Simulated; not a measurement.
**Telling isomers of C3H6OS apart by their spectra**

These gas-phase data were calculated for one isomer of C3H6OS at B3LYP-D3(BJ)/def2-SVP (harmonic, unscaled wavenumbers; equilibrium rotational constants with average atomic masses):

- rotational constants: 6.847, 2.772, 2.196 GHz
- all wavenumbers above 1500 cm⁻¹: 3154, 3142, 3138, 3063, 3038, 2897, 1830

Candidates:

(1) `CC(=O)CS`, a singlet
(2) `CC(=S)CO`, a singlet
(3) `CSCC=O`, a singlet

Which candidate do the data belong to?

Candidate (3). No mode falls between 3300 and 4000 cm⁻¹, where the O–H stretch of (2) would stand. No mode falls between 2500 and 2800 cm⁻¹, where the S–H stretch of (1) would stand.

The same quantities for all candidates:

```tsv
	rotational constants (GHz)	wavenumbers above 1500 cm⁻¹	E above the lowest, B3LYP-D3(BJ)/def2-SVP (kcal/mol)
(1)	9.488, 2.252, 1.879	3162, 3111, 3097, 3035, 3024, 2646, 1835	0.0
(2)	7.273, 2.534, 1.983	3812, 3167, 3089, 3067, 3024, 3015	14.9
(3)	6.847, 2.772, 2.196	3154, 3142, 3138, 3063, 3038, 2897, 1830	7.8
```

Harmonic stretches to hydrogen usually lie a few per cent above observed fundamentals. Each candidate is one conformer. Programs: an electronic-structure code.

Timing: 6 timed runs behind this (inputs of 11 atoms) needed 29 s to 2.2 min of wall time each (median 76 s), on 2 threads of Intel Xeon at 2.7 GHz. Launch command: `dft run input.yaml --threads 2 --pin off --max-ram 4350MiB --events-out events.jsonl --progress --plain --runs-dir runs`. The hosts were shared with other jobs. The program was a development build.
